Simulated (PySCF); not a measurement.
Job for PySCF: R-MP2/6-31G* on SiH4 (SMILES [SiH4]).

```python
from pyscf import gto, scf, dft, mp
from pyscf.data.elements import chemcore

mol = gto.M(
    atom='''
    Si   -0.10544162   -0.08185847   -0.04922834
    H    -0.04043866   -0.04940526   -1.52810870
    H    -1.26519590   -0.89563889    0.37703459
    H    -0.25126792    1.29784906    0.46637914
    H     1.14056267   -0.67662684    0.48414118
    ''',
    basis='6-31g*',
    cart=True,
    charge=0, spin=0, verbose=3, max_memory=1800)
mf = scf.RHF(mol)
mf.conv_tol = 1e-8
mf.max_cycle = 100
mf.kernel()
if not mf.converged:
    mf = mf.newton().run(mf.mo_coeff, mf.mo_occ)
pt = mp.MP2(mf, frozen=chemcore(mol)).run()
```

Output:

```
converged SCF energy = -291.225097288099
E(RMP2) = -291.307107828688  E_corr = -0.0820105405884436
E(SCS-RMP2) = -291.315527364395  E_corr = -0.0904300762961721
```

The run converged.

Cost: around 0.5 core-seconds (rough).
